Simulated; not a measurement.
Input (CCSD(T)/def2-TZVPPD):
A basis named .json is the Basis Set Exchange file of that set.

Input:
```yaml
crystal:
  periodic: [false, false, false]
  atoms:
    - {symbol: C, position_ang: [-0.02065591, -0.69117402, 0.00191644]}
    - {symbol: C, position_ang: [0.00318902, 0.79171158, -0.00228017]}
    - {symbol: H, position_ang: [0.99466639, -1.11708979, 0.00736434]}
    - {symbol: H, position_ang: [-0.52510368, -1.08729619, 0.88639995]}
    - {symbol: H, position_ang: [-0.51775387, -1.09242584, -0.88441419]}
    - {symbol: H, position_ang: [0.07265744, 1.34947244, 0.92131550]}
    - {symbol: H, position_ang: [0.08033507, 1.34411399, -0.92848321]}
basis:
  gaussian:
    orbitals: def2-TZVPPD.json
total_charge: 1
magnetization: {spin_polarized: false}
correlation: {method: ccsd_t, electrons: outside_noble_gas}
```

Output:

```
Functional definition: HF
integrals: 0.42 GiB planned
894 factors; integrals over basis functions are off by at most 1.2e-3 eV
mean field: 0.37 GiB planned
mean field evaluation 1: about -2128.8713 eV, gradient 3.4e1 eV
mean field evaluation 2: about -2128.8712 eV, gradient 3.4e1 eV
mean field evaluation 4: about -2131.6874 eV, gradient 2.5e0 eV
mean field evaluation 8: about -2131.7241 eV, gradient 8.8e-4 eV
mean field evaluation 16: about -2131.7241 eV, gradient 2.7e-1 eV
mean field -2131.72412792 eV, -78.3394167665 hartree, gradient 2.3e-6 eV, S^2 0.000000; 0 other end points of the search recorded, 0 dependent functions left out
2 core orbitals not correlated
reference -2131.72412792 eV, -78.3394167665 hartree; 6, 6 occupied and 151, 151 virtual orbitals, 894 factors
second order -8.38302648 eV of doubles, -0.00000000 eV of singles
coupled cluster: 0.80 GiB planned
cycle   1  -8.98711223 eV  change   -6.0e-1 eV  update   6.7e-2
cycle   2  -9.23294329 eV  change   -2.5e-1 eV  update   2.1e-2
cycle   3  -9.28718610 eV  change   -5.4e-2 eV  update   1.5e-2
cycle   4  -9.28376004 eV  change    3.4e-3 eV  update   6.4e-3
cycle   5  -9.28189849 eV  change    1.9e-3 eV  update   2.6e-3
cycle   6  -9.28204479 eV  change   -1.5e-4 eV  update   5.9e-4
cycle   7  -9.28195112 eV  change    9.4e-5 eV  update   1.1e-4
cycle   8  -9.28196205 eV  change   -1.1e-5 eV  update   5.3e-5
cycle   9  -9.28195908 eV  change    3.0e-6 eV  update   2.6e-5
cycle  10  -9.28195426 eV  change    4.8e-6 eV  update   1.2e-5
perturbative correction -0.31386843 eV, -0.0115344519 hartree
Total energy: -2141.31995061 eV, -78.6920567461 hartree
```

This state (charge 1, singlet) is run at the relaxed geometry of the species with charge 0 and multiplicity 2.
